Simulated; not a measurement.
## Nudged elastic band run: CH$_{6}$BN

The input (input.yaml):

```yaml
crystal:
  periodic: [false, false, false]
  atoms:
    - { symbol: B, position_ang: [-0.810411, 0.74515, -0.89476] }
    - { symbol: "N", position_ang: [0.122876, 0.491554, 0.111956] }
    - { symbol: C, position_ang: [0.565751, -0.799618, 0.606888] }
    - { symbol: H, position_ang: [-1.343511, -0.196412, -1.455718] }
    - { symbol: H, position_ang: [-1.062668, 1.901458, -1.180629] }
    - { symbol: H, position_ang: [0.56781, 1.285372, 0.581397] }
    - { symbol: H, position_ang: [0.051217, -1.602796, 0.046078] }
    - { symbol: H, position_ang: [1.661854, -0.939021, 0.480737] }
    - { symbol: H, position_ang: [0.335583, -0.931987, 1.68695] }
basis:
  gaussian: { orbitals: def2-SVP }
hamiltonian:
  xc: pbe
neb:
  order_check: false
  images: 7
  f_tol: 0.05
  max_iterations: 60
  final_atoms:
    - { symbol: B, position_ang: [-0.81013012, 0.74535257, -0.8952778] }
    - { symbol: "N", position_ang: [0.12156282, 0.4910289, 0.11274914] }
    - { symbol: C, position_ang: [0.56587535, -0.79986746, 0.60678436] }
    - { symbol: H, position_ang: [-1.06196504, 1.90199997, -1.17961941] }
    - { symbol: H, position_ang: [-1.34160227, -0.19596217, -1.45823504] }
    - { symbol: H, position_ang: [0.56487589, 1.2846149, 0.58395469] }
    - { symbol: H, position_ang: [0.05011031, -1.60329639, 0.04726103] }
    - { symbol: H, position_ang: [1.6617653, -0.93862065, 0.47787955] }
    - { symbol: H, position_ang: [0.33800875, -0.93154968, 1.68740248] }
  initial_path:
    images:
      - { positions_ang: [[-0.810411, 0.74515, -0.89476], [0.122876, 0.491554, 0.111956], [0.565751, -0.799618, 0.606888], [-1.343511, -0.196412, -1.455718], [-1.062668, 1.901458, -1.180629], [0.56781, 1.285372, 0.581397], [0.051217, -1.602796, 0.046078], [1.661854, -0.939021, 0.480737], [0.335583, -0.931987, 1.68695]] }
      - { positions_ang: [[-0.81515516, 0.74304411, -0.8531825], [0.20662388, 0.51809114, 0.07730076], [0.57309943, -0.79518561, 0.55638498], [-1.45704232, 0.10067756, -1.14520108], [-1.01987238, 1.57128882, -1.37403626], [0.5345103, 1.27027229, 0.6425549], [0.20412601, -1.5697582, -0.07615858], [1.65586029, -0.91948554, 0.59648525], [0.20635095, -0.96524457, 1.55875153]] }
      - { positions_ang: [[-0.81989932, 0.74093823, -0.81160501], [0.29037176, 0.54462828, 0.04264553], [0.58044786, -0.79075321, 0.50588196], [-1.57057364, 0.39776711, -0.83468416], [-0.97707676, 1.24111964, -1.56744352], [0.50121061, 1.25517258, 0.70371279], [0.35703502, -1.5367204, -0.19839516], [1.64986658, -0.89995008, 0.7122335], [0.07711889, -0.99850215, 1.43055306]] }
      - { positions_ang: [[-0.82464348, 0.73883234, -0.77002751], [0.37411965, 0.57116542, 0.00799029], [0.58779629, -0.78632082, 0.45537893], [-1.68410496, 0.69485667, -0.52416724], [-0.93428114, 0.91095046, -1.76085078], [0.46791091, 1.24007287, 0.76487069], [0.50994402, -1.5036826, -0.32063173], [1.64387287, -0.88041462, 0.82798176], [-0.05211316, -1.03175972, 1.30235459]] }
      - { positions_ang: [[-0.82938764, 0.73672645, -0.72845002], [0.45786753, 0.59770256, -0.02666495], [0.59514472, -0.78188843, 0.40487591], [-1.79763628, 0.99194623, -0.21365031], [-0.89148552, 0.58078128, -1.95425804], [0.43461121, 1.22497316, 0.82602858], [0.66285303, -1.4706448, -0.44286831], [1.63787916, -0.86087915, 0.94373001], [-0.18134521, -1.0650173, 1.17415612]] }
      - { positions_ang: [[-0.82457326, 0.73888298, -0.77015696], [0.37379135, 0.57103415, 0.00818857], [0.58782738, -0.78638318, 0.45535303], [-1.61371847, 1.21945966, -0.45514259], [-1.0040147, 0.38659542, -1.83025229], [0.46717738, 1.23988359, 0.76551011], [0.50966735, -1.5038077, -0.32033598], [1.6438507, -0.88031453, 0.82726739], [-0.05150672, -1.03165039, 1.30246771]] }
      - { positions_ang: [[-0.81975888, 0.74103951, -0.81186391], [0.28971518, 0.54436573, 0.04304209], [0.58051003, -0.79087794, 0.50583014], [-1.42980066, 1.4469731, -0.69663486], [-1.11654389, 0.19240955, -1.70624654], [0.49974355, 1.25479403, 0.70499164], [0.35648167, -1.5369706, -0.19780364], [1.64982223, -0.8997499, 0.71080478], [0.07833177, -0.99828349, 1.4307793]] }
      - { positions_ang: [[-0.8149445, 0.74319604, -0.85357085], [0.205639, 0.51769732, 0.07789562], [0.57319269, -0.7953727, 0.55630725], [-1.24588285, 1.67448653, -0.93812714], [-1.22907308, -0.00177631, -1.58224079], [0.53230972, 1.26970447, 0.64447317], [0.20329599, -1.57013349, -0.07527131], [1.65579377, -0.91918528, 0.59434217], [0.20817026, -0.96491659, 1.55909089]] }
      - { positions_ang: [[-0.81013012, 0.74535257, -0.8952778], [0.12156282, 0.4910289, 0.11274914], [0.56587535, -0.79986746, 0.60678436], [-1.06196504, 1.90199997, -1.17961941], [-1.34160227, -0.19596217, -1.45823504], [0.56487589, 1.2846149, 0.58395469], [0.05011031, -1.60329639, 0.04726103], [1.6617653, -0.93862065, 0.47787955], [0.33800875, -0.93154968, 1.68740248]] }
```

Command:

```bash
$ dft run input.yaml --threads 1 --pin off --max-ram 2048MiB --backend cpu --events-out ev --progress --plain --runs-dir out
```

Output, in part (warnings, iteration lines, the closing report on the highest movable image, with atoms numbered from 0):

```
NEB end point (image 0): max|allowed force component| = 3.865e-3 eV/Å (the criterion of neb.relax_end_points is 1.000e-2)
NEB end point (image 8): max|allowed force component| = 2.582e-3 eV/Å (the criterion of neb.relax_end_points is 1.000e-2)
NEB iter   1: max|band force component| = 2.303e1 eV/Å  barrier→ = 7.1264 eV  barrier← = 7.1264 eV  Δτ_max = 0.1988 Å  (228 SCF iters)
NEB iter   2: max|band force component| = 6.069e0 eV/Å  barrier→ = 2.8152 eV  barrier← = 2.8153 eV  Δτ_max = 0.1962 Å  (206 SCF iters)
NEB iter   3: max|band force component| = 2.859e0 eV/Å  barrier→ = 1.6830 eV  barrier← = 1.6830 eV  Δτ_max = 0.1934 Å  (202 SCF iters)
NEB iter   4: max|band force component| = 1.624e0 eV/Å  barrier→ = 1.6742 eV  barrier← = 1.6742 eV  Δτ_max = 0.1943 Å  (196 SCF iters)
NEB iter   5: max|band force component| = 1.245e0 eV/Å  barrier→ = 1.5821 eV  barrier← = 1.5821 eV  Δτ_max = 0.0472 Å  (197 SCF iters)
NEB iter   6: max|band force component| = 6.655e-1 eV/Å  barrier→ = 1.5132 eV  barrier← = 1.5132 eV  Δτ_max = 0.1115 Å  (196 SCF iters)
NEB iter   7: max|band force component| = 4.944e-1 eV/Å  barrier→ = 1.5175 eV  barrier← = 1.5175 eV  CI = image 5  Δτ_max = 0.1976 Å  (194 SCF iters)
NEB iter   8: max|band force component| = 6.259e-1 eV/Å  barrier→ = 1.6100 eV  barrier← = 1.6101 eV  CI = image 5  Δτ_max = 0.0454 Å  (195 SCF iters)
NEB iter   9: max|band force component| = 3.751e-1 eV/Å  barrier→ = 1.6038 eV  barrier← = 1.6038 eV  CI = image 5  Δτ_max = 0.0501 Å  (198 SCF iters)
NEB iter  10: max|band force component| = 1.225e-1 eV/Å  barrier→ = 1.6025 eV  barrier← = 1.6025 eV  CI = image 5  Δτ_max = 0.0711 Å  (191 SCF iters)
NEB iter  11: max|band force component| = 1.985e-1 eV/Å  barrier→ = 1.6036 eV  barrier← = 1.6036 eV  CI = image 5  Δτ_max = 0.0305 Å  (196 SCF iters)
NEB iter  12: max|band force component| = 8.538e-2 eV/Å  barrier→ = 1.6015 eV  barrier← = 1.6015 eV  CI = image 5  Δτ_max = 0.0108 Å  (198 SCF iters)
NEB iter  13: max|band force component| = 5.164e-2 eV/Å  barrier→ = 1.6013 eV  barrier← = 1.6013 eV  CI = image 5  Δτ_max = 0.0030 Å  (196 SCF iters)
NEB iter  14: max|band force component| = 2.951e-2 eV/Å  barrier→ = 1.6013 eV  barrier← = 1.6013 eV  CI = image 5  Δτ_max = 0.0000 Å  (328 SCF iters)
Total energy: -3293.01217919 eV, -121.0159655014 hartree
Atom 0 at    -0.799708     0.737414    -0.802960 Å, force    -0.003152     0.002095    -0.004392 eV/Å
Atom 1 at     0.519113     0.509430    -0.203465 Å, force    -0.000991    -0.002975     0.004433 eV/Å
Atom 2 at     0.577020    -0.772588     0.519119 Å, force    -0.002383     0.002337    -0.003732 eV/Å
Atom 3 at    -1.818036     0.788490    -0.109653 Å, force     0.002450     0.000360    -0.000670 eV/Å
Atom 4 at    -0.919335     0.850691    -2.015208 Å, force    -0.000276    -0.000032     0.002720 eV/Å
Atom 5 at     0.693420     1.258664     0.484683 Å, force     0.000064    -0.002831    -0.001521 eV/Å
Atom 6 at     0.504212    -1.614415    -0.200826 Å, force     0.000936     0.000973     0.000460 eV/Å
Atom 7 at     1.557915    -0.877691     1.025662 Å, force     0.003300     0.000180     0.002316 eV/Å
Atom 8 at    -0.226100    -0.926296     1.285548 Å, force     0.000051    -0.000107     0.000385 eV/Å
Dipole moment:     0.055916    -0.012741     0.274091 e Å
```

It converged. A vibrational analysis at the climbing image gives one clearly imaginary mode, 737i cm⁻¹: a first-order saddle point.

Final band (atoms are numbered from 1 in the order of the input):

| image | path coordinate (Å) | energy (kcal/mol) | dihedral H4–B1–N2–C3 (°) |
| --- | --- | --- | --- |
| 0 | 0.00 | 0.0 | 0 |
| 1 | 0.68 | 0.8 | -2 |
| 2 | 1.35 | 1.8 | 0 |
| 3 | 2.03 | 5.8 | 23 |
| 4 | 2.71 | 24.8 | 41 |
| 5 | 3.38 | 36.9 | 60 |
| 6 | 4.17 | 25.0 | 98 |
| 7 | 4.95 | 6.4 | 141 |
| 8 | 5.73 | 0.0 | 180 |

Time of the run: 78 s on 1 CPU thread of a shared host.
